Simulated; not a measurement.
## Molecular dynamics of C3H5NO2

input.yaml

```yaml
crystal:
  periodic: [false, false, false]
  atoms:
    - { symbol: C, position_ang: [-0.501168, -0.833393, 1.496421] }
    - { symbol: "N", position_ang: [0.506845, -0.121645, 0.858522] }
    - { symbol: C, position_ang: [0.529043, 0.396598, -0.348473] }
    - { symbol: O, position_ang: [1.73789, 0.892541, -0.762511] }
    - { symbol: C, position_ang: [-0.6396, 0.511954, -1.193896] }
    - { symbol: O, position_ang: [-1.72926, 0.010696, -0.952421] }
    - { symbol: H, position_ang: [0.791009, -1.244968, 1.113988] }
    - { symbol: H, position_ang: [-1.498601, -0.938427, 1.06259] }
    - { symbol: H, position_ang: [-0.324761, -0.985687, 2.564091] }
    - { symbol: H, position_ang: [1.674557, 1.124761, -1.698079] }
    - { symbol: H, position_ang: [-0.480655, 1.130671, -2.119731] }
basis:
  gaussian: { orbitals: def2-SVP }
hamiltonian:
  xc: b3lyp
  dispersion: d4
md:
  timestep: 0.5
  n_steps: 191
  ensemble: nve
  temperature: 100.0
  initial_velocities: maxwell_boltzmann
  seed: 5617
```

Launched with:

```bash
$ dft run input.yaml --threads 2 --pin off --max-ram 3072MiB --backend cpu --events-out ev --progress --plain --runs-dir out
```

It starts at the highest image of a converged band. Of that band: Neighbouring images differ by up to 2.6 eV, so the band resolves the path poorly. A vibrational analysis at the climbing image gives one clearly imaginary mode, 1634i cm⁻¹: a first-order saddle point.

Output, in part (step lines, the closing report, with atoms numbered from 0):

```
md step     0: t =     0.00 fs  T =   100.0 K  F+E_penalty+E_count = -8766.34496066 eV  E_kin = 0.116334 eV  conserved = -8766.22862666 eV  (29 SCF iters)
md step     1: t =     0.50 fs  T =    98.6 K  F+E_penalty+E_count = -8766.34334904 eV  E_kin = 0.114747 eV  conserved = -8766.22860173 eV  (29 SCF iters)
md step     2: t =     1.00 fs  T =    94.9 K  F+E_penalty+E_count = -8766.33888534 eV  E_kin = 0.110348 eV  conserved = -8766.22853753 eV  (28 SCF iters)
md step     3: t =     1.50 fs  T =    89.5 K  F+E_penalty+E_count = -8766.33257113 eV  E_kin = 0.104114 eV  conserved = -8766.22845731 eV  (28 SCF iters)
md step     4: t =     2.00 fs  T =    83.6 K  F+E_penalty+E_count = -8766.32566143 eV  E_kin = 0.097274 eV  conserved = -8766.22838763 eV  (27 SCF iters)
md step     5: t =     2.50 fs  T =    78.1 K  F+E_penalty+E_count = -8766.31924989 eV  E_kin = 0.090902 eV  conserved = -8766.22834808 eV  (27 SCF iters)
md step     6: t =     3.00 fs  T =    73.6 K  F+E_penalty+E_count = -8766.31396447 eV  E_kin = 0.085621 eV  conserved = -8766.22834341 eV  (27 SCF iters)
md step     7: t =     3.50 fs  T =    70.1 K  F+E_penalty+E_count = -8766.30989105 eV  E_kin = 0.081529 eV  conserved = -8766.22836254 eV  (27 SCF iters)
[... lines left out ...]
Total energy: -8767.57377551 eV, -322.2023933749 hartree
Atom 0 at    -0.434487    -0.851128     1.574662 Å, force    -1.562779     0.144812     1.706447 eV/Å
Atom 1 at     0.552779    -0.160572     0.757533 Å, force     0.052458    -3.034304     3.499361 eV/Å
Atom 2 at     0.517650     0.379000    -0.333298 Å, force     2.503897     0.402001    -1.737507 eV/Å
Atom 3 at     1.683850     1.043147    -0.734417 Å, force    -0.632933    -0.146105     0.560637 eV/Å
Atom 4 at    -0.621426     0.439266    -1.187411 Å, force    -0.869581     2.661803    -2.211983 eV/Å
Atom 5 at    -1.693398    -0.064167    -1.048479 Å, force    -0.848153    -1.171143     0.427449 eV/Å
Atom 6 at    -1.378629    -1.683074     1.399516 Å, force     3.093190     1.760252    -0.710976 eV/Å
Atom 7 at    -1.059286     0.002794     1.847822 Å, force    -0.662950     0.331946     0.370414 eV/Å
Atom 8 at     0.052513    -1.058657     2.590746 Å, force    -0.419179    -0.427559    -1.381254 eV/Å
Atom 9 at     1.806306     1.172825    -1.682256 Å, force    -0.556122    -0.114144    -0.166878 eV/Å
Atom 10 at    -0.484480     1.278342    -1.941292 Å, force    -0.097848    -0.407559    -0.355712 eV/Å
Dipole moment:     0.012749     0.101363    -0.263661 e Å
```

The steps, from the saved trajectory:

| time (fs) | T (K) | potential energy less start (eV) | conserved less start (meV/atom) |
| --- | --- | --- | --- |
| 0.0 | 100 | 0.000 | 0.00 |
| 3.0 | 74 | 0.031 | 0.03 |
| 6.0 | 66 | 0.041 | 0.04 |
| 9.0 | 218 | -0.136 | 0.12 |
| 12.0 | 989 | -1.033 | 0.09 |
| 15.0 | 2068 | -2.295 | -0.50 |
| 18.0 | 1561 | -1.702 | -0.15 |
| 21.0 | 755 | -0.761 | 0.07 |
| 24.0 | 782 | -0.797 | -0.32 |
| 27.0 | 608 | -0.585 | 0.55 |
| 30.0 | 1363 | -1.472 | -0.30 |
| 33.0 | 1287 | -1.381 | -0.05 |
| 36.0 | 1666 | -1.825 | -0.34 |
| 39.0 | 857 | -0.877 | 0.32 |
| 42.0 | 891 | -0.925 | -0.44 |
| 45.0 | 709 | -0.709 | 0.02 |
| 48.0 | 1146 | -1.217 | -0.01 |
| 51.0 | 2001 | -2.219 | -0.62 |
| 54.0 | 1407 | -1.520 | 0.03 |
| 57.0 | 654 | -0.644 | 0.05 |
| 60.0 | 677 | -0.670 | 0.09 |
| 63.0 | 1592 | -1.740 | -0.37 |
| 66.0 | 1878 | -2.075 | -0.57 |
| 69.0 | 1111 | -1.176 | 0.04 |
| 72.0 | 809 | -0.826 | -0.12 |
| 75.0 | 600 | -0.583 | -0.12 |
| 78.0 | 1183 | -1.266 | -0.58 |
| 81.0 | 1426 | -1.544 | -0.09 |
| 84.0 | 1611 | -1.760 | -0.19 |
| 87.0 | 1296 | -1.398 | -0.64 |
| 90.0 | 801 | -0.821 | -0.43 |
| 93.0 | 849 | -0.872 | 0.01 |

All steps were run. The conserved energy stayed within 1 meV per atom of its start (net change -0.054 meV per atom), so the integration is sound. The kinetic energy rose, since the run started high on the potential surface and went downhill. A run of 0.096 ps of so small a system gives no equilibrium averages. The orbitals stay closed-shell, which can raise the energy where a bond breaks towards radicals; this wasn't checked here.

Between its relaxed ends the band would form N2–H7 and break C1–H7. These pairs go: N2–H7 1.19 → 2.54 Å, C1–H7 1.41 → 1.27 Å. In the last frame they stand as before the step (other bonds may differ from the relaxed reactants and products). These pairs come and go: their bonding changes 10 times, last at 84 of 96 fs, so the outcome isn't settled. It ends as one piece, C3H5NO2. Pairs count as bonded within 1.25 times the sum of covalent radii (0.12 Å more for H–H).

Last frame:

```xyz
11
Properties=species:S:1:pos:R:3
C -0.434 -0.851 1.575
N 0.553 -0.161 0.757
C 0.518 0.379 -0.333
O 1.684 1.043 -0.734
C -0.621 0.439 -1.187
O -1.693 -0.064 -1.048
H -1.379 -1.683 1.399
H -1.059 0.003 1.848
H 0.052 -1.059 2.591
H 1.806 1.173 -1.682
H -0.484 1.278 -1.941
```

Time of the run: 15 min on 2 threads of Arm Neoverse N1, with other jobs on the host, peak memory 0.24 GiB.
